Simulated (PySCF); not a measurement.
## Unknown compound

An unknown has the formula C4H8O2. Its calculated NMR data are:

¹H NMR (400 MHz, computed): δ 3.59 (s, 8H).

¹³C{¹H} NMR (computed): δ 71.7.

[PySCF 2.14: coordinates at the PBE0-D3(BJ)/def2-TZVP level; σ from GIAO-B97-2/pcSseg-2; no relativistic terms; in vacuum; rapidly exchanging positions averaged; one conformer]

Referencing at the same level of theory: ¹H (σ = 31.64 ppm), ¹³C (σ = 185.38 ppm) against TMS.

Which candidate is it?
A. C1COCCO1
B. CCCC(=O)O
C. CCC(=O)OC
D. CC(C)C(=O)O

## Answers

A. 

1. The formula gives 1 degree of unsaturation (1 ring in the answer).
2. 1 carbon signal for 4 carbons: some carbons are equivalent by symmetry or fast rotation.
3. Carbon types of the structure: 4 × CH2, which accounts for all hydrogens.
4. δC 71.7: sp3 CH2 bonded to O; the inductive effect lowers its shielding.
5. δH 3.59: hydrogen on an sp3 CH2 bonded to O; its carbon carries O, hence the downfield position.

The others: CC(C)C(=O)O would give 3 carbon signals, not 1; CCC(=O)OC would give 4 carbon signals, not 1; CCCC(=O)O would give 4 carbon signals, not 1.

Shifts are as computed. Against solution values, carbons near 30 ppm lie about +3 ppm off and those near 130 ppm about +7 ppm. Of 1211 compounds with measured shifts, 218 miss one by over three times the rms of a fit or turn the order of signals round; such compounds aren't used in these exercises.

Time and hardware: 4 timed runs behind this (B97-2/pcSseg-2 NMR shielding; inputs of 14 atoms) took 15 to 47 s of wall time each, on 2 threads of various AMD EPYC and Intel Xeon processors. The hosts were shared with other jobs.
